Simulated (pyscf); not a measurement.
**Four-centre exchange: F–SiH₂–F (SMILES F[SiH2]F) + SiH₂ (SMILES [SiH2]) [singlet] → F–SiH: (SMILES F[SiH]) [singlet] + F–SiH₃ (SMILES F[SiH3])**

Gas phase, singlet surface, charge 0. Bonds broken: F1–Si2, Si6–H7. Bonds formed: F1–Si6, Si2–H7. Single points on ωB97X-D3(BJ)/def2-SVP structures (PySCF, gas phase). Correlated levels are frozen-core, on RHF or UHF. ΔMP2 is the change of the MP2 total energy from the triple- to the quadruple-zeta basis.

Transition state (Å):

```xyz
8

F      0.7770     0.0221     0.4428
Si    -1.0281    -0.2748     0.1135
F     -0.7695    -1.8613     0.3565
H     -2.1192    -0.3177    -0.8925
H     -1.4551     0.3956     1.3588
Si     0.8319     1.0143    -1.1337
H      0.2048    -0.2544    -1.7567
H     -0.6293     1.3854    -0.6068
```

One imaginary mode, 161i cm⁻¹; descent along it reached the two sides named, in the forms told below.

```
bond    change  reactant side (Å)  saddle  product side
------  ------  -----------------  ------  ------------
F1–Si2  breaks              1.674   1.859           3.1
Si6–H7  breaks              1.527   1.546         1.761
F1–Si6   forms              2.125   1.864         1.646
Si2–H7   forms                3.3   2.240         1.584
```

Electronic energies relative to the separated reactants (kcal/mol):

```
level                             barrier  reaction energy  reverse barrier
--------------------------------  -------  ---------------  ---------------
ωB97X-D3(BJ)/def2-TZVP               -0.6             -3.2              2.5
PBE/def2-TZVP                        -3.1             -4.1              1.0
r²SCAN/def2-TZVP                     -2.6             -2.6              0.0
B3LYP-D3(BJ)/def2-TZVP                3.8             -3.5              7.3
PBE0-D3(BJ)/def2-TZVP                -2.2             -2.9              0.7
M06-2X/def2-TZVP                      2.2             -1.9              4.0
ωB97M-D3(BJ)/def2-TZVP                1.8             -3.3              5.1
HF/def2-TZVP                         23.4             -0.8             24.2
MP2/def2-QZVPP                        3.7             -2.6              6.2
CCSD/def2-TZVPP                       9.3             -1.3             10.5
CCSD(T)/def2-TZVPP                    6.3             -1.7              8.0
CCSD(T)/def2-TZVPP + ΔMP2(QZVPP)      5.4             -2.0              7.4
```

With CCSD(T)/def2-TZVPP + ΔMP2(QZVPP) energies and thermal terms (ideal gas, 1 atm, RRHO with modes under 100 cm⁻¹ raised to 100, one conformer, R ln 2 for chiral ones without a mode under 150 cm⁻¹), in kcal/mol:

```
T (K)  ΔH‡   ΔG‡    ΔH    ΔG
-----  ---  ----  ----  ----
298    7.0  18.3  -1.5  -2.0
600    6.9  29.8  -1.7  -2.5
900    7.3  41.2  -1.8  -2.8
1200   7.8  52.5  -1.9  -3.2
```

On the reactant side the descent ends in an adduct with a F–Si contact, 9.5 kcal/mol under the separated species and 8.9 kcal/mol under the saddle at ωB97X-D3(BJ)/def2-TZVP. On the product side the descent ends in an adduct with a Si–Si, H–Si contact, 11.5 kcal/mol under the separated species and 14.1 kcal/mol under the saddle at ωB97X-D3(BJ)/def2-TZVP. At ωB97X-D3(BJ)/def2-TZVP, PBE, r²SCAN, PBE0-D3(BJ) the saddle lies under the separated reactants, which points to a path from their complex (located at ωB97X-D3(BJ) alone). What is counted as formed (F–Si) is already present as a longer contact in the reactant adduct; forming that adduct is a step of its own. What is counted as broken (H–Si) persists as a longer contact in the product adduct; parting that adduct is a step of its own. One saddle was located; it need not be the lowest between these sides. The CCSD(T) − MP2 part came from the unnamed code, without density fitting, on the same reference.
